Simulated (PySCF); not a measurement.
One of the candidates below gave these computed data.

All candidates are C4H5F.

| technique | computed result |
| --- | --- |
| XPS | C1s 290.6, C1s 290.9, C1s 291.1, C1s 293.1, F1s 692.3 eV [ΔSCF SCAN, pcX-2 on the ionised atom, pcseg-1 elsewhere, spin-free X2C] |
| Polarisability | 48.4 au [wB97X-D/def2-SVPD] |
| Dipole | 1.86 D [wB97X-D/def2-SVPD] |
| UV, first state | lowest singlet excitation: 6.22 eV (199 nm, f = 0.001) [TDDFT wB97X-D/def2-SVPD] |
| Triplet | lowest triplet excitation (Tamm–Dancoff): 4.41 eV [TDA wB97X-D/def2-SVPD] |
| Couplings | largest of the computed one-bond spin–spin couplings (means over like bonds): 19F–13C -290.9, 13C–1H +201.7, 13C–1H +169.6, 13C–1H +168.4, 13C–1H +167.2, 13C–1H +166.0, 13C–13C +105.9, 13C–13C +30.1 Hz [B3LYP/pcJ-1, spin–dipole term left out for some pairs] |
| Rotational structure | rotational constants A, B, C: 10.037, 4.148, 3.260 GHz [GFN2-xTB] |
| 13C NMR | chemical shifts (computed TMS as zero) by class: 139.2 (1 C), 117.4 (1 C), 70.5 (1 C), 14.6 (1 C) ppm [GIAO PBE0/pcSseg-1] |

The electronic properties come from PySCF, for the isolated species, density fitting. Levels stand in brackets. Isolated species at its GFN2-xTB geometry, gas phase. Each NMR value is the plain mean over a class of atoms that symmetry, rotation or inversion makes alike.

Problem. Which candidate is it?
A. `FC1=CCC1`
B. `FC=C1CC1`
C. `F[C@H]1C=CC1`
D. `C=C1C[C@@H]1F`
E. `FCC1=CC1`

Solution. D. It is `C=C1C[C@@H]1F`. Numbering: `[CH2:1]=[C:2]1[CH2:3][C@@H:4]1[F:5]`. Its formula, C4H5F, gives 2 degrees of unsaturation: 1 ring and 1 π bond in the structure found. 4 carbons fall into 4 classes; from least to most shielded: fully substituted alkene carbon [C2] (139.2 ppm), terminal =CH2 carbon [C1] (117.4 ppm), sp3 C–F carbon [C4] (70.5 ppm), allylic carbon [C3] (14.6 ppm). The couplings run between: -290.9 Hz, alkyl fluorine [F5] and sp3 C–F carbon [C4]; +201.7 Hz, sp3 C–F carbon [C4] and its hydrogen; +169.6 Hz, terminal =CH2 carbon [C1] and its hydrogen; +168.4 Hz, allylic carbon [C3] and its hydrogen; +167.2 Hz, terminal =CH2 carbon [C1] and its hydrogen; +166.0 Hz, allylic carbon [C3] and its hydrogen; +105.9 Hz, terminal =CH2 carbon [C1] and fully substituted alkene carbon [C2]; +30.1 Hz, fully substituted alkene carbon [C2] and sp3 C–F carbon [C4]. The core levels belong to: C1s 290.6 eV, terminal =CH2 carbon [C1]; C1s 290.9 eV, fully substituted alkene carbon [C2]; C1s 291.1 eV, allylic carbon [C3]; C1s 293.1 eV, sp3 C–F carbon [C4]; F1s 692.3 eV, alkyl fluorine [F5]. The optimised geometry has point group C1 and is an asymmetric top.

The others, at the same levels:
- `FCC1=CC1` fails: its computed 13C shifts are 125.3 (1 C), 109.8 (1 C), 85.9 (1 C), 9.5 (1 C) ppm, core binding energies are C1s 290.7, C1s 291.1, C1s 291.1, C1s 293.6, F1s 692.4 eV and lowest singlet excitation is 6.52 eV (190 nm, f = 0.129) (against 6.22 eV).
- `FC1=CCC1` fails: its computed 13C shifts are 162.3 (1 C), 111.2 (1 C), 36.2 (1 C), 19.2 (1 C) ppm, core binding energies are C1s 290.4, C1s 291.1, C1s 291.2, C1s 292.7, F1s 693.0 eV and lowest singlet excitation is 7.22 eV (172 nm, f = 0.009) (against 6.22 eV).
- `FC=C1CC1` fails: its computed 13C shifts are 151.1 (1 C), 105.3 (1 C), 6.1 (1 C), 5.1 (1 C) ppm, core binding energies are C1s 290.6, C1s 291.1, C1s 291.2, C1s 292.6, F1s 692.5 eV and lowest singlet excitation is 7.27 eV (171 nm, f = 0.012) (against 6.22 eV).
- `F[C@H]1C=CC1` fails: its computed 13C shifts are 149.6 (1 C), 147.4 (1 C), 90.5 (1 C), 42.5 (1 C) ppm, lowest singlet excitation is 7.10 eV (175 nm, f = 0.159) (against 6.22 eV) and static isotropic polarisability is 45.0 au (against 48.4 au).

Each candidate is one conformer, not necessarily the lowest. Dipoles, sizes and rotational constants follow the conformer. The torsions of the flexible species, by atom-mapped SMILES:
- `[F:1][CH2:2][C:3]1=[CH:4][CH2:5]1`: F1–C2–C3–C4 0°

One-bond C–F couplings are unscaled; at this level they come out some 30 % too large in size.

Timing: 15 timed runs behind this (inputs of 10 atoms) needed 7.2 to 58 s of wall time each (median 22 s), on one thread of Arm Neoverse N1 (where recorded). For example: PBE0/pcSseg-1 NMR shielding (5 runs), 7.2 to 16 s each; TDDFT wB97X-D/def2-SVPD (5 runs), 21 to 28 s each; B3LYP/pcJ-1 indirect spin-spin coupling, 26 s. Each time covers all that its run computed. Some hosts were shared, so the times are rough.
